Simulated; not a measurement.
Results of HSE06 (PAW) for fcc Rh.

An unreconstructed slab of the (110) face, at its r²SCAN geometry and not relaxed further under HSE06 (forces of up to 0.27 eV/Å remain), has 8 atoms, two equal faces of 10.219 Å² each and an energy of -51234.0396 eV. A bulk cell of 2 atoms with the same orientation and in-plane k mesh has -12809.3417 eV. Energies are extrapolated to zero smearing. Both runs are without spin polarisation, as fits real, non-magnetic Rh; screened hybrids can favour a spurious ferromagnetic state in this metal, which was not tried here.

Numerical settings: plane-wave cutoff 500 eV, 8×10×1 k mesh (along the axes of the cell as run), Fermi–Dirac smearing 0.1 eV, scalar-relativistic PAW data made under PBE.

Worked out: γ = (E_slab − N E_bulk per atom)/2A = [-51234.0396 − 8 × (-12809.3417/2)]/(2 × 10.219) = 0.1628 eV/Å². With 16.022 J/m² per eV/Å² this is 2.61 J/m², or 1.66 eV per surface cell and face.

Note: exact exchange on metals is sensitive to the k mesh and can open a false gap; the run warned that its exchange threshold was loose for the stress.
